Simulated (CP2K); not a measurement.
**PH (SMILES [PH]): levels of theory compared**

Wanted: a comparison of 3 runs (AM1, PM3, PM6) of PH. 

The results are computed with CP2K 2026.2.

8 further runs of the same task are left out: 4 that didn't finish, 4 set aside as unsound or not needed.

### 1 The molecule

PH: 2 atoms, total charge 0, spin state triplet. As SMILES, `[PH]`. The P1–H2 distance was set to 1.643 Å, away from the relaxed value.

Bond lengths: P1–H2 1.643 Å.

### 2 A single-point energy at AM1 (run 1)

molecule.xyz reads:

```xyz
2

P      0.000000     0.000000    -0.228820
H      0.000000     0.000000     1.413680
```

job.inp reads:

```
&FORCE_EVAL
  METHOD Quickstep
  &DFT
    CHARGE 0
    MULTIPLICITY 3
    UKS T
    &QS
      METHOD AM1
      EPS_DEFAULT 1.0E-10
      &SE
        &COULOMB
          CUTOFF [angstrom] 50
          RC_RANGE [angstrom] 0
        &END
        &EXCHANGE
          CUTOFF [angstrom] 50
          RC_RANGE [angstrom] 0
        &END
      &END
    &END
    # isolated system
    &POISSON
      PERIODIC NONE
      POISSON_SOLVER ANALYTIC
    &END
    &SCF
      SCF_GUESS ATOMIC
      EPS_SCF 1.0E-07
      MAX_SCF 40
      &OT ON
        MINIMIZER CG
        PRECONDITIONER FULL_ALL
      &END
      &OUTER_SCF
        EPS_SCF 1.0E-07
        MAX_SCF 5
      &END
    &END
    # extra output
    &PRINT
      &MOMENTS
        PERIODIC F
        REFERENCE COM
        MAX_MOMENT 1
      &END
      &MO_CUBES
        NLUMO 1
        NHOMO -1
        WRITE_CUBE F
      &END
      &HIRSHFELD OFF
      &END
    &END
  &END
  &SUBSYS
    &CELL
      ABC [angstrom] 8 8 9.6
      PERIODIC NONE
    &END
    &TOPOLOGY
      COORD_FILE_NAME molecule.xyz
      COORD_FILE_FORMAT XYZ
      &CENTER_COORDINATES
      &END
    &END
  &END
&END

&GLOBAL
  PROJECT job
  RUN_TYPE ENERGY
  PRINT_LEVEL MEDIUM
&END
```

Command:

```console
OMP_NUM_THREADS=1 cp2k.psmp -i job.inp -o job.out
```

Standard output:

```text
CP2K| version string:                                       CP2K version 2026.2
[...]
 GLOBAL| Method name                                                        CP2K
[...]
 GLOBAL| Run type                                                         ENERGY
[...]
                             - Atoms:                                          2
[...]
                             - Spherical basis functions:                      5
[...]
 Number of electrons:                                                          4
[...]
     1 OT CG       0.15E+00    0.0     0.14822185        -4.8321096259 -4.83E+00
[...]
    21 OT CG       0.66E+00    0.0     0.00000003        -5.0812354769 -1.87E-13
  *** SCF run converged in    21 steps ***
  Core-core repulsion energy [eV]:                             36.59492708126152
  Core Hamiltonian energy [eV]:                              -204.18822595350770
  Two-electron integral energy [eV]:                           58.65169969171561
  Electronic energy [eV]:                                    -174.86237610764988
  Total energy [eV]:                                         -138.26744902638836
  Atomic reference energy [eV]:                               141.36964397780545
  Heat of formation [kcal/mol]:                                71.53832072899689
[...]
 SE_DIPOLE| Moment [Debye]         -0.00000039       0.00000004      -1.67737526
 SE_DIPOLE| Derivative [a.u.]       0.00000000       0.00000000       0.00000000
 *** WARNING in qs_scf_post_se.F:140 :: Printing of MO cube files not ***
 *** implemented for Semi-Empirical method.                           ***
 ENERGY| Total FORCE_EVAL ( QS ) energy [hartree]             -5.081235476859964
[...]
```

Wall time 0.48 s (1 thread of Arm Neoverse V2, shared host).

### 3 The energy at PM3 (run 2)

molecule.xyz is that of step 2.

mol.inp reads:

```
&GLOBAL
    PROJECT_NAME mol
    RUN_TYPE ENERGY
    PRINT_LEVEL MEDIUM
&END GLOBAL

&FORCE_EVAL
    METHOD QS
    &DFT
        MULTIPLICITY 3
        UKS T
        &QS
            METHOD PM3
            EPS_DEFAULT 1.0E-10
            &SE
                &COULOMB
                    CUTOFF [angstrom] 50
                    RC_RANGE [angstrom] 0
                &END COULOMB
                &EXCHANGE
                    CUTOFF [angstrom] 50
                    RC_RANGE [angstrom] 0
                &END EXCHANGE
            &END SE
        &END QS
        &POISSON
            PERIODIC NONE
            POISSON_SOLVER ANALYTIC
        &END POISSON
        &SCF
            SCF_GUESS ATOMIC
            EPS_SCF 1.0E-06
            MAX_SCF 50
            &OT
                MINIMIZER DIIS
                PRECONDITIONER FULL_ALL
            &END OT
            &OUTER_SCF
                EPS_SCF 1.0E-06
                MAX_SCF 8
            &END OUTER_SCF
        &END SCF
        &PRINT
            &MOMENTS
                PERIODIC F
                REFERENCE COM
                MAX_MOMENT 1
            &END MOMENTS
            &MO_CUBES
                NLUMO 1
                NHOMO -1
                WRITE_CUBE F
            &END MO_CUBES
            &HIRSHFELD OFF
            &END HIRSHFELD
        &END PRINT
    &END DFT
    &SUBSYS
        &CELL
            ABC 16 16 17.6
            PERIODIC NONE
        &END CELL
        &TOPOLOGY
            COORD_FILE_NAME molecule.xyz
            COORD_FILE_FORMAT XYZ
            &CENTER_COORDINATES
            &END CENTER_COORDINATES
        &END TOPOLOGY
    &END SUBSYS
&END FORCE_EVAL
```

Command:

```console
OMP_NUM_THREADS=1 cp2k.psmp mol.inp > mol.out
```

Standard output:

```text
CP2K| version string:                                       CP2K version 2026.2
[...]
 GLOBAL| Method name                                                        CP2K
[...]
 GLOBAL| Run type                                                         ENERGY
[...]
                             - Atoms:                                          2
[...]
                             - Spherical basis functions:                      5
[...]
 Number of electrons:                                                          4
[...]
     1 OT DIIS     0.15E+00    0.0     0.19884706        -4.5924779702 -4.59E+00
[...]
    24 OT DIIS     0.15E+00    0.0     0.00000074        -4.9163688169 -6.86E-11
  *** SCF run converged in    24 steps ***
  Core-core repulsion energy [eV]:                             34.20206940420969
  Core Hamiltonian energy [eV]:                              -187.06694156050199
  Two-electron integral energy [eV]:                           38.16734619844630
  Electronic energy [eV]:                                    -167.98326846127884
  Total energy [eV]:                                         -133.78119905706916
  Atomic reference energy [eV]:                               136.56887647780539
  Heat of formation [kcal/mol]:                                64.28537359411091
[...]
 SE_DIPOLE| Moment [Debye]          0.00000011      -0.00000358      -0.84108438
 SE_DIPOLE| Derivative [a.u.]       0.00000000       0.00000000       0.00000000
 *** WARNING in qs_scf_post_se.F:140 :: Printing of MO cube files not ***
 *** implemented for Semi-Empirical method.                           ***
 ENERGY| Total FORCE_EVAL ( QS ) energy [hartree]             -4.916368816899990
[...]
```

It took 0.44 s on 1 thread of Arm Neoverse V2, shared host.

### 4 The energy at PM6 (run 3)

calc.inp reads:

```
&GLOBAL
  PROJECT calc
  RUN_TYPE ENERGY
  PRINT_LEVEL MEDIUM
&END GLOBAL
&FORCE_EVAL
  METHOD Quickstep
  &DFT
    MULTIPLICITY 3
    LSD T
    # Quickstep
    &QS
      METHOD PM6
      EPS_DEFAULT 1.0E-10
      &SE
        &COULOMB
          CUTOFF [angstrom] 50
          RC_RANGE [angstrom] 0
        &END COULOMB
        &EXCHANGE
          CUTOFF [angstrom] 50
          RC_RANGE [angstrom] 0
        &END EXCHANGE
      &END SE
    &END QS
    &POISSON
      PERIODIC NONE
      POISSON_SOLVER ANALYTIC
    &END POISSON
    # SCF settings
    &SCF
      SCF_GUESS ATOMIC
      EPS_SCF 1.0E-06
      MAX_SCF 100
      ADDED_MOS 4
      &DIAGONALIZATION
        ALGORITHM STANDARD
      &END DIAGONALIZATION
      &MIXING
        METHOD DIRECT_P_MIXING
        ALPHA 0.4
      &END MIXING
    &END SCF
    # extra output
    &PRINT
      &MOMENTS
        PERIODIC F
        REFERENCE COM
        MAX_MOMENT 1
      &END MOMENTS
      &MO ON
        ENERGIES T
        OCCUPATION_NUMBERS T
        NDIGITS 6
        &EACH
          QS_SCF 0
        &END EACH
        ADD_LAST NUMERIC
      &END MO
      &HIRSHFELD OFF
      &END HIRSHFELD
    &END PRINT
  &END DFT
  # atoms, cell and kinds
  &SUBSYS
    &CELL
      ABC 12 12 13.6
      PERIODIC NONE
    &END CELL
    &COORD
      SCALED T
      P    0.50000000   0.50000000   0.43961397
      H    0.50000000   0.50000000   0.56038603
    &END COORD
  &END SUBSYS
&END FORCE_EVAL
```

Command:

```console
OMP_NUM_THREADS=1 cp2k.psmp calc.inp > calc.out
```

Standard output:

```text
CP2K| version string:                                       CP2K version 2026.2
[...]
 GLOBAL| Method name                                                        CP2K
[...]
 GLOBAL| Run type                                                         ENERGY
[...]
                             - Atoms:                                          2
[...]
                             - Spherical basis functions:                     10
[...]
 Number of electrons:                                                          4
[...]
     1 P_Mix/Diag. 0.40E+00    0.0     0.62500000        -4.7710910138 -4.77E+00
[...]
    15 DIIS/Diag.  0.15E-06    0.0     0.00000027        -5.6446246367 -2.85E-10
  *** SCF run converged in    15 steps ***
  Core-core repulsion energy [eV]:                             37.75056210312403
  Core Hamiltonian energy [eV]:                              -239.14940040673270
  Two-electron integral energy [eV]:                           95.60158117896029
  Electronic energy [eV]:                                    -191.34860981725257
  Total energy [eV]:                                         -153.59804771412851
  Atomic reference energy [eV]:                               156.45127247780539
  Heat of formation [kcal/mol]:                                65.79693135100807
[...]
 SE_DIPOLE| Moment [Debye]          0.00000000      -0.00000000      -1.31588457
 SE_DIPOLE| Derivative [a.u.]       0.00000000       0.00000000       0.00000000
 ENERGY| Total FORCE_EVAL ( QS ) energy [hartree]             -5.644624636652600
[...]
```

Wall time 0.22 s (1 thread of Arm Neoverse V2, shared host).

### 5 The series

```csv
run,level,SCF convergence threshold,iteration cap,energy (Eh),dipole moment (D),heat of formation (kcal/mol),wall time
1,AM1,1e-07,40,-5.081235,1.68,71.5,0.48 s
2,PM3,1e-06,50,-4.916369,0.84,64.3,0.44 s
3,PM6,1e-06,100,-5.644625,1.32,65.8,0.22 s
```

### 6 Summary of results

```
                                 quantity          value
                      run 3: total energy    -5.64462 Eh
                     run 3: dipole moment         1.32 D
run 3: HOMO energy (highest over α and β)       -9.50 eV
 run 3: LUMO energy (lowest over α and β)       -0.31 eV
                 run 3: heat of formation  65.8 kcal/mol
```

What this shows: The dipole moment (its size) runs from 0.84 D (PM3) to 1.68 D (AM1). Force-field and semi-empirical energies have zeros of their own, so their totals don't compare. All runs together took 1.1 s, the longest 0.48 s.
